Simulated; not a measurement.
A nudged elastic band was laid between two geometries of H6N3P (10 atoms, charge 0, multiplicity 1).

These are results of RKS B3LYP-D4/def2-SVP, not measurements.

* movable images: 5
* climbing image: yes
* spring: 5.0 eV/Å²
* optimiser: quadratic models (default)
* start path: IDPP
* force threshold: 0.05 eV/Å
* iteration limit: 60
* end points: relaxed

Image 0:

```xyz
10
Properties=species:S:1:pos:R:3
N -1.058 -0.113 -1.124
P 0.573 -0.091 -0.585
N 0.282 -1.264 0.679
N 0.851 1.190 0.524
H -1.251 0.386 -1.988
H -1.799 0.005 -0.432
H 1.118 -1.404 1.246
H 0.003 -2.163 0.286
H 0.168 1.343 1.268
H 1.196 2.060 0.129
```

Image 6:

```xyz
10
Properties=species:S:1:pos:R:3
N -0.949 -0.244 -1.262
P 0.598 -0.073 -0.540
N 0.211 -1.178 0.770
N 0.578 1.367 0.388
H -1.044 0.232 -2.156
H -1.752 -0.050 -0.661
H 1.013 -1.318 1.386
H -0.065 -2.090 0.404
H 1.425 1.925 0.403
H 0.068 1.378 1.271
```

Q: What changes between the two ends?

A: No bond is made or broken. The dihedral N1–P2–N4–H9 goes from 45 to -143°.

Q: What energy profile does the band end with?

A: The forces met the threshold. The highest image is number 3 of 0 to 6, 35.5 kJ/mol above the first end and 32.8 kJ/mol above the last; the last end lies 2.7 kJ/mol above the first. A vibrational analysis at the climbing image gives one clearly imaginary mode, 379i cm⁻¹: a first-order saddle point.

| image | path coordinate (Å) | energy (kJ/mol) | dihedral N1–P2–N4–H9 (°) |
| --- | --- | --- | --- |
| 0 | 0.00 | 0.0 | 45 |
| 1 | 0.56 | 7.0 | 65 |
| 2 | 1.12 | 25.5 | 89 |
| 3 | 1.69 | 35.5 | 116 |
| 4 | 2.32 | 24.5 | 149 |
| 5 | 2.96 | 8.5 | -178 |
| 6 | 3.59 | 2.7 | -143 |

Q: What is the geometry of the highest image?

A: 
```xyz
10
Properties=species:S:1:pos:R:3:forces:R:3
N -0.691 0.007 -1.353 0.01 0.00 -0.01
P 0.718 -0.263 -0.436 0.00 0.00 0.01
N -0.084 -1.183 0.843 0.02 0.00 0.02
N 0.955 1.228 0.468 -0.01 -0.01 -0.01
H -0.582 0.262 -2.328 -0.01 0.00 0.00
H -1.524 0.395 -0.910 0.00 0.00 0.00
H 0.588 -1.438 1.571 -0.01 0.00 0.00
H -0.426 -2.066 0.456 0.00 0.01 -0.01
H 0.882 1.087 1.478 0.00 0.00 0.00
H 0.247 1.920 0.215 0.00 0.00 0.00
```

Q: What are the harmonic wavenumbers there?

A: 379i, 151, 247, 305, 335, 390, 481, 636, 705, 753, 777, 828, 922, 953, 1026, 1527, 1548, 1576, 3466, 3472, 3510, 3548, 3567, 3663 cm⁻¹.

The band took 7 iterations and roughly 2.1 core-minutes.

Time of the run: 2.1 min on 1 thread of Arm Neoverse V1, on a shared host, peak memory 0.18 GiB.
